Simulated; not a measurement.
Input for the program: R-revPBE/def2-TZVPPD on SiH4 (SMILES [SiH4]). Files ending in .json are basis or fitting sets from the Basis Set Exchange.

Input:
```yaml
crystal:
  periodic: [false, false, false]
  atoms:
    - {symbol: Si, position_ang: [0.11359857, 0.08073255, 0.20799973]}
    - {symbol: H, position_ang: [0.29234672, 1.46290707, -0.28733657]}
    - {symbol: H, position_ang: [-1.16901549, -0.02107690, 0.94080026]}
    - {symbol: H, position_ang: [1.22275424, -0.26374169, 1.12646178]}
    - {symbol: H, position_ang: [0.10614619, -0.86436804, -0.93038835]}
basis:
  gaussian:
    orbitals: def2-TZVPPD.json
hamiltonian:
  xc: {name: revPBE}
scf: {lower_state_search: off}
```

The head of its log:

```
WARN dft: RAYON_NUM_THREADS=1 ignored (pool sized by the plan → 1); use --threads N
Functional definition: revPBE
these checks for a lower state are left out or cut short: stability, starts, cluster_reference, orbital_swaps, neighbouring_geometries, increment
integrals: 0.02 GiB planned
541 factors; their error is unknown
mean field: 0.26 GiB planned
mean field evaluation 1: about -7940.1794 eV, gradient 1.4e1 eV
mean field evaluation 2: about -7940.7742 eV, gradient 7.3e0 eV
```

Task: Give the final energy of this run.

Result: -291.8253 hartree.
